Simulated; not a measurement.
Reaction (substitution at a C–S bond): `C=CCSCC` + NH₃ → `C=CCN` + `CCS`

Computed with an electronic-structure code on PBE0-D4/def2-TZVP structures; ΔE is electronic, products minus reactants. CBS: MP2 limit from def2 TZ/QZ plus the TZ coupled-cluster correction, frozen cores. This one scheme is used for every species. DFT in def2-TZVPP. B3LYP here is the variant with VWN-RPA as its local correlation; programs differ in this. HSE06 is defined as in plane-wave codes. One conformer a species, not always the lowest.

| level | ΔE (kJ/mol) | difference from CCSD(T)/CBS |
| --- | --- | --- |
| LDA (SPW92) | 47.3 | -1.6 |
| revPBE-D4 | 51.8 | 2.9 |
| BLYP-D4 | 48.9 | 0.0 |
| B97M-V | 47.4 | -1.5 |
| PBE0-D4 | 47.3 | -1.6 |
| B3LYP-D4 | 46.4 | -2.5 |
| r2SCANh-D4 | 48.0 | -0.9 |
| r2SCAN0-D4 | 46.9 | -2.0 |
| HSE06-D4 | 47.1 | -1.8 |
| BHLYP-D4 | 43.0 | -5.9 |
| CAM-B3LYP-D4 | 41.2 | -7.7 |
| ωB97X-V | 42.2 | -6.7 |
| ωB97M-V | 45.1 | -3.8 |
| B2PLYP | 41.1 | -7.8 |
| PBE-QIDH | 45.4 | -3.5 |
| PBE | 41.7 | -7.2 |
| BLYP | 34.1 | -14.8 |
| r2SCAN | 46.0 | -2.9 |
| PBE0 | 40.0 | -8.9 |
| B3LYP | 34.2 | -14.7 |
| r2SCANh | 45.1 | -3.8 |
| r2SCAN0 | 43.8 | -5.1 |
| HSE06 | 40.2 | -8.7 |
| CAM-B3LYP | 33.5 | -15.4 |
| LC-ωPBE | 37.1 | -11.8 |
| RPA@PBE/def2-TZVPP | 38.8 | -10.1 |
| HF/def2-SVP | 12.9 | -36.0 |
| MP2/def2-SVP | 37.6 | -11.3 |
| CCSD/def2-SVP | 26.0 | -22.9 |
| CCSD(T)/def2-SVP | 29.5 | -19.4 |
| HF/def2-TZVPP | 23.7 | -25.2 |
| MP2/def2-TZVPP | 53.8 | 4.9 |
| SCS-MP2/def2-TZVPP | 45.8 | -3.1 |
| CCSD/def2-TZVPP | 40.0 | -8.9 |
| CCSD(T)/def2-TZVPP | 44.7 | -4.2 |
| HF/def2-QZVPP | 23.6 | -25.3 |
| SCS-MP2/def2-QZVPP | 48.0 | -0.9 |
| HF/CBS(def2) | 23.6 | -25.3 |
| MP2/CBS(def2) | 58.0 | 9.1 |
| CCSD/CBS(def2) | 44.2 | -4.7 |
| CCSD(T)/CBS | 48.9 | 0 |

Q: What do rigid-rotor, harmonic-oscillator terms from PBE0-D4/def2-TZVP frequencies (298.15 K, 1 bar) make of the CCSD(T)/CBS value? (Best estimate.)

A: the program gave: ΔZPE = -0.3 kJ/mol, ΔH = +46.0 kJ/mol, ΔS = 21 J/(mol·K), ΔG = +39.8 kJ/mol.

Largest T1 diagnostic among the species: 0.010.

In def2-TZVPP, CCSD(T) changes the Hartree–Fock value by +20.9 kJ/mol (the triples alone add +4.7 kJ/mol) and MP2 changes it by +30.1 kJ/mol. At CCSD(T), def2-SVP lies −19.4 kJ/mol from the extrapolated value and def2-TZVPP −4.2 kJ/mol. Leaving LDA and LC-ωPBE aside and taking each functional with its dispersion term where it has one, the values spread over 10.6 kJ/mol, from B2PLYP to revPBE-D4. LDA lies +5.6 kJ/mol from PBE without D4.

CCSD(T)/CBS has its own doubt, a few kJ/mol and more with outer-core shells, so smaller differences from it don't rank the levels.

Wall-clock times of runs on species here (4 to 16 atoms): BLYP-D4/def2-TZVPP single point (4 runs), 0.46 to 3.5 s each on 2 to 4 threads, plus one NVIDIA H100 GPU for one of the runs; BHLYP-D4/def2-TZVPP single point (4 runs), 0.97 to 2.4 s each on 2 to 4 threads, plus one NVIDIA H100 GPU for one of the runs; B97M-V/def2-TZVPP single point (4 runs), 1.2 to 6 s each on 2 to 4 threads, plus one NVIDIA H100 GPU for one of the runs; PBE0-D4/def2-TZVP vibrational analysis (4 runs), 7.5 s to 2.3 min each on 2 to 4 threads, plus one NVIDIA H100 GPU for one of the runs. They ran on AMD EPYC 7R13 or Intel Xeon Platinum 8259CL (where recorded). Some hosts and some GPUs were shared, and the program was a development build.
